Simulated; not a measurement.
Input file for the program: R-wB97X-V/def2-TZVPPD on CH2O2 (SMILES O=CO). Files ending in .json are basis or fitting sets from the Basis Set Exchange.

Input:
```yaml
crystal:
  periodic: [false, false, false]
  atoms:
    - {symbol: O, position_ang: [0.81213645, 0.88640196, 3.56206110]}
    - {symbol: C, position_ang: [0.00173729, 0.25227382, 4.19935512]}
    - {symbol: O, position_ang: [-0.65399710, -0.81543094, 3.77385373]}
    - {symbol: H, position_ang: [-0.28227712, 0.50576499, 5.22848937]}
    - {symbol: H, position_ang: [-0.36563109, -1.00671939, 2.83763486]}
basis:
  gaussian:
    orbitals: def2-TZVPPD.json
hamiltonian:
  xc: {name: wB97X-V}
scf: {lower_state_search: off}
```

Q: What total energy does the run end on?

A: -189.7833 hartree.
